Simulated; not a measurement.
`PP` + `OCS` → `OCSP` + PH₃  (cleavage of the P–P bond)

Computed with an electronic-structure code on PBE0-D4/def2-TZVP structures; ΔE is electronic, products minus reactants. CCSD(T)/CBS is the MP2 limit (def2-TZVPP, def2-QZVPP) plus CCSD(T) − MP2 in def2-TZVPP, frozen cores. This one scheme is used for every species. DFT in def2-TZVPP. B3LYP here is the variant with VWN-RPA as its local correlation; programs differ in this. HSE06 is defined as in plane-wave codes. One conformer a species, not always the lowest.

```
             level  ΔE (kJ/mol)  difference from CCSD(T)/CBS
            PBE-D4        -19.6                         -2.2
         revPBE-D4        -20.4                         -3.0
           BLYP-D4        -22.1                         -4.7
         r2SCAN-D4        -20.3                         -2.9
            B97M-V        -18.5                         -1.1
           PBE0-D4        -17.6                         -0.2
          B3LYP-D4        -20.2                         -2.8
        r2SCANh-D4        -19.5                         -2.1
        r2SCAN0-D4        -18.6                         -1.2
          HSE06-D4        -17.5                         -0.1
          BHLYP-D4        -19.1                         -1.7
      CAM-B3LYP-D4        -19.3                         -1.9
           ωB97M-V        -18.9                         -1.5
            B2PLYP        -17.5                         -0.1
          PBE-QIDH        -16.6                          0.8
               PBE        -16.8                          0.6
            revPBE        -14.3                          3.1
              BLYP        -16.5                          0.9
            r2SCAN        -19.5                         -2.1
              PBE0        -15.0                          2.4
             B3LYP        -15.8                          1.6
           r2SCANh        -18.6                         -1.2
           r2SCAN0        -17.6                         -0.2
             HSE06        -15.1                          2.3
             BHLYP        -15.7                          1.7
         CAM-B3LYP        -16.6                          0.8
           LC-ωPBE        -14.1                          3.3
       HF/def2-SVP         -8.4                          9.0
      MP2/def2-SVP        -14.0                          3.4
     CCSD/def2-SVP        -10.7                          6.7
  CCSD(T)/def2-SVP        -12.5                          4.9
    MP2/def2-TZVPP        -18.8                         -1.4
SCS-MP2/def2-TZVPP        -17.3                          0.1
   CCSD/def2-TZVPP        -14.5                          2.9
CCSD(T)/def2-TZVPP        -16.5                          0.9
    MP2/def2-QZVPP        -19.3                         -1.9
SCS-MP2/def2-QZVPP        -17.7                         -0.3
      HF/CBS(def2)        -14.1                          3.3
     MP2/CBS(def2)        -19.7                         -2.3
    CCSD/CBS(def2)        -15.4                          2.0
       CCSD(T)/CBS        -17.4                            0
```

Largest T1 diagnostic among the species: 0.014.

At CCSD(T), def2-SVP lies +4.9 kJ/mol from the extrapolated value and def2-TZVPP +0.9 kJ/mol. The D4 term adds −4.4 kJ/mol with B3LYP and −2.6 kJ/mol with PBE0; it sums over pairs of atoms, weighted by their polarisabilities, and B3LYP, whose exchange is more repulsive, gets the larger term.

CCSD(T)/CBS has its own doubt, a few kJ/mol and more with outer-core shells, so smaller differences from it don't rank the levels.

Wall-clock times of runs on species here (4 to 9 atoms): CCSD(T)/def2-SVP single point (4 runs), 0.2 to 5.5 s each; PBE0-D4/def2-TZVPP single point (4 runs), 0.65 to 7 s each; B3LYP-D4/def2-TZVPP single point (4 runs), 0.85 to 11 s each; LC-wPBE/def2-TZVPP single point (2 runs), 1.2 to 6 s each; CCSD(T)/def2-TZVPP single point (4 runs), 1 s to 1.9 min each; CCSD(T)/def2-QZVPP single point (2 runs), 10 to 47 s each. They ran on 2 threads of Intel Xeon Platinum 8259CL or Intel Xeon Platinum 8488C (where recorded). Some hosts were shared with other jobs. The program was a development build.
